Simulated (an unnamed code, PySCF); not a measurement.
Gas-phase reaction (SMILES): OCC(F)(F)F [2,2,2-trifluoroethanol] + 4 C (CH4) -> CC (C2H6) + 3 CF (CH3F) + CO (CH4O); bond separation energy.

Geometries: B3LYP-D3(BJ)/def2-TZVP minima from the unnamed code, one conformer each, not searched for the lowest. Correlated levels leave the core frozen unless marked. No spin-orbit coupling. Non-relativistic. CBS marks a two-point X^-3 extrapolation of the correlation energy; Hartree-Fock from the larger set. [CCSD(T)-MP2]/basis is that difference in the basis named. Thermal terms are rigid-rotor harmonic-oscillator values from B3LYP-D3(BJ) frequencies (unnamed code or PySCF) at 298.15 K and 1 atm. 1 Eh = 627.5095 kcal/mol.

```
species     E, RI-MP2/CBS(cc-pVTZ,cc-pVQZ)+[CCSD(T)-MP2]/cc-pVTZ (unnamed code) (Eh)  E, PBE-D3(BJ)/def2-TZVPD (unnamed code + dftd3) (Eh)  H - E (Eh)  G - E (Eh)
----------  ------------------------------------------------------------------  ----------------------------------------------  ----------  ----------
OCC(F)(F)F                                                          -452.44814                                      -452.52663     0.06407     0.02764
C (CH4)                                                              -40.46125                                       -40.46420     0.04840     0.02728
CC (C2H6)                                                            -79.71807                                       -79.73427     0.07887     0.05302
CF (CH3F)                                                           -139.63110                                      -139.65003     0.04297     0.01769
CO (CH4O)                                                           -115.61425                                      -115.63404     0.05533     0.02827
```

Question: Work out ΔE and ΔH, ΔG, ΔS and the equilibrium constant at 298.15 K at the first level, then ΔH at the second.

Answer: 
1. ΔE = [(-79.71807) + 3×(-139.63110) + (-115.61425)] - [(-452.44814) + 4×(-40.46125)] = 0.06752 Eh = 42.4 kcal/mol at RI-MP2/CBS(cc-pVTZ,cc-pVQZ)+[CCSD(T)-MP2]/cc-pVTZ.
2. The terms H - E add up to 0.00544 Eh, so ΔH = (0.06752 + (0.00544))×627.5095 = 45.8 kcal/mol.
3. The terms G - E add up to -0.00240 Eh, so ΔG = 40.9 kcal/mol, and ΔS = (0.00544 - (-0.00240))×627509.5/298.15 = 16.5 cal/(mol K).
4. log10 K = -ΔG/(RT ln 10) = -30.0, with RT ln 10 = 1.3642 kcal/mol.
5. With ΔH and ΔS taken as constant, ΔG changes sign near ΔH/ΔS = 2780 K, a rough figure that leaves out heat capacities.
6. At PBE-D3(BJ)/def2-TZVPD the same steps give ΔE = 40.8 and ΔH = 44.2 kcal/mol, a shift of -1.6 from the first level.
7. Tabulated enthalpies of formation (OCC(F)(F)F -212.3 kcal/mol, CRC Handbook; C (CH4) -17.8 kcal/mol, ATcT 1.112; CC (C2H6) -20.0 kcal/mol, ATcT 1.112; CF (CH3F) -56.5 kcal/mol, ATcT 1.112; CO (CH4O) -48.0 kcal/mol, ATcT 1.112) give ΔH = 46.0, so the errors are -0.2 and -1.8 kcal/mol; the tables hold anharmonic motion, scalar relativity, and any other conformers, which both levels lack, and core correlation, which the frozen-core level lacks. G2/97 and CRC values are older and not checked against later work.
